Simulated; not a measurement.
Input (CCSD(T)/aug-cc-pV(D+d)Z):
A basis named .json is the Basis Set Exchange file of that set.

Input:
```yaml
crystal:
  periodic: [false, false, false]
  atoms:
    - {symbol: C, position_ang: [0.00394345, 0.00524516, 0.76725426]}
    - {symbol: Cl, position_ang: [-0.01752138, 1.48253369, -0.22626440]}
    - {symbol: Cl, position_ang: [0.01529894, -1.48548974, -0.20614288]}
    - {symbol: H, position_ang: [-0.89039947, -0.00050138, 1.37837936]}
    - {symbol: H, position_ang: [0.90452024, 0.01928333, 1.36901878]}
basis:
  gaussian:
    orbitals: aug-cc-pV_D+d_Z.json
total_charge: 1
magnetization: {spin_polarized: true, initial_magnetization: 1}
correlation: {method: ccsd_t, electrons: outside_noble_gas}
```

Output:

```
Functional definition: HF
integrals: 0.24 GiB planned
1006 factors; integrals over basis functions are off by at most 6.8e-4 eV
mean field: 0.47 GiB planned
mean field evaluation 1: about -26057.1866 eV, gradient 1.1e1 eV
mean field evaluation 2: about -26057.2416 eV, gradient 1.1e1 eV
mean field evaluation 4: about -26058.2100 eV, gradient 1.4e0 eV
mean field evaluation 8: about -26058.2486 eV, gradient 1.2e-1 eV
mean field evaluation 16: about -26058.2491 eV, gradient 3.2e-3 eV
mean field evaluation 32: about -26058.2696 eV, gradient 7.0e-1 eV
mean field evaluation 64: about -26058.9160 eV, gradient 2.5e-6 eV
mean field evaluation 96: about -26058.2491 eV, gradient 3.5e-4 eV
mean field evaluation 128: about -26057.6789 eV, gradient 2.0e-6 eV
mean field evaluation 160: about -26058.8841 eV, gradient 1.7e-1 eV
mean field evaluation 192: about -26057.9894 eV, gradient 1.9e0 eV
mean field evaluation 224: about -26058.7676 eV, gradient 2.7e0 eV
mean field evaluation 256: about -26056.9027 eV, gradient 1.1e1 eV
mean field evaluation 288: about -26058.8891 eV, gradient 3.9e-2 eV
mean field evaluation 320: about -26058.9023 eV, gradient 8.3e-1 eV
mean field evaluation 352: about -26058.8839 eV, gradient 8.8e-4 eV
mean field evaluation 384: about -26053.4126 eV, gradient 1.4e-3 eV
mean field evaluation 416: about -26057.8004 eV, gradient 4.2e-2 eV
mean field evaluation 448: about -26054.9915 eV, gradient 1.9e-2 eV
mean field evaluation 480: about -26057.6782 eV, gradient 2.3e-1 eV
mean field evaluation 512: about -26056.8667 eV, gradient 7.9e0 eV
mean field evaluation 544: about -26057.6373 eV, gradient 2.0e0 eV
mean field evaluation 576: about -26058.5907 eV, gradient 2.2e-2 eV
mean field evaluation 608: about -26057.6789 eV, gradient 4.8e-3 eV
mean field evaluation 640: about -26058.5814 eV, gradient 4.9e-1 eV
mean field evaluation 672: about -26058.5347 eV, gradient 4.8e-1 eV
mean field -26058.91597086 eV, -957.6474985613 hartree, gradient 2.8e-6 eV, S^2 0.760931; 19 other end points of the search recorded, 0 dependent functions left out
determinant -26058.91597086 eV, -957.6474985613 hartree, with singles and doubles -26071.42212236 eV, -958.1070911519 hartree
determinant -26058.88385904 eV, -957.6463184738 hartree, with singles and doubles -26071.39507200 eV, -958.1060970696 hartree
determinant -26058.59073186 eV, -957.6355462488 hartree, with singles and doubles -26071.47665207 eV, -958.1090950819 hartree
determinant -26058.24905969 eV, -957.6229900281 hartree, with singles and doubles -26071.49025783 eV, -958.1095950845 hartree
determinant -26057.80041986 eV, -957.6065028182 hartree, with singles and doubles -26070.86546248 eV, -958.0866342787 hartree
determinant -26057.67893186 eV, -957.6020382167 hartree, with singles and doubles -26070.85488315 eV, -958.0862454957 hartree
determinant -26058.91597086 eV, -957.6474985613 hartree, with singles and doubles -26071.43577406 eV, -958.1075928427 hartree
determinant -26058.88385904 eV, -957.6463184738 hartree, with singles and doubles -26071.40947902 eV, -958.1066265180 hartree
determinant -26058.59073186 eV, -957.6355462488 hartree, with singles and doubles -26071.49165328 eV, -958.1096463664 hartree
determinant -26058.91597086 eV, -957.6474985613 hartree, with singles and doubles -26071.50214266 eV, -958.1100318439 hartree
determinant -26058.88385904 eV, -957.6463184738 hartree, with singles and doubles -26071.46958102 eV, -958.1088352257 hartree
determinant -26058.59073186 eV, -957.6355462488 hartree, with singles and doubles -26071.49288561 eV, -958.1096916538 hartree
determinant -26058.24905969 eV, -957.6229900281 hartree, with singles and doubles -26071.49024207 eV, -958.1095945053 hartree
11 core orbitals not correlated
reference -26058.59073186 eV, -957.6355462488 hartree; 10, 9 occupied and 84, 85 virtual orbitals, 1006 factors
second order -11.78102811 eV of doubles, -0.00000000 eV of singles
coupled cluster: 0.60 GiB planned
cycle   1  -12.37841364 eV  change    -1.2e0 eV  update   8.4e-2
cycle   2  -12.84105158 eV  change   -4.6e-1 eV  update   3.1e-2
cycle   3  -12.90079946 eV  change   -6.0e-2 eV  update   1.4e-2
cycle   4  -12.90142668 eV  change   -6.3e-4 eV  update   6.8e-3
cycle   5  -12.90092138 eV  change    5.1e-4 eV  update   3.2e-3
cycle   6  -12.90160667 eV  change   -6.9e-4 eV  update   1.4e-3
cycle   7  -12.90218764 eV  change   -5.8e-4 eV  update   7.7e-4
cycle   8  -12.90218123 eV  change    6.4e-6 eV  update   3.6e-4
cycle   9  -12.90212760 eV  change    5.4e-5 eV  update   1.3e-4
cycle  10  -12.90215937 eV  change   -3.2e-5 eV  update   5.4e-5
cycle  11  -12.90216104 eV  change   -1.7e-6 eV  update   2.0e-5
cycle  12  -12.90215370 eV  change    7.3e-6 eV  update   7.3e-6
perturbative correction -0.50994510 eV, -0.0187401368 hartree
WARN: these amplitudes may be one of several solutions (largest doubles amplitude 0.04, level shift 1.87 eV)
Total energy: -26072.00283066 eV, -958.1284317887 hartree
```

This state (charge 1, doublet) is run at the relaxed geometry of the species with charge 0 and multiplicity 1.

The program attaches cautions to this result: other roots. The reference (−26058.591 eV) is a ²B₂ determinant of the dichloromethane cation and a saddle point of unrestricted Hartree–Fock; the lowest determinant found (−26058.916 eV) has a much larger T1 diagnostic, 0.064 against 0.018. The total printed is not the lowest CCSD(T) energy found at this geometry: the determinant at −26058.249 eV, also a saddle point, gives −26072.067 eV against −26072.003 eV.
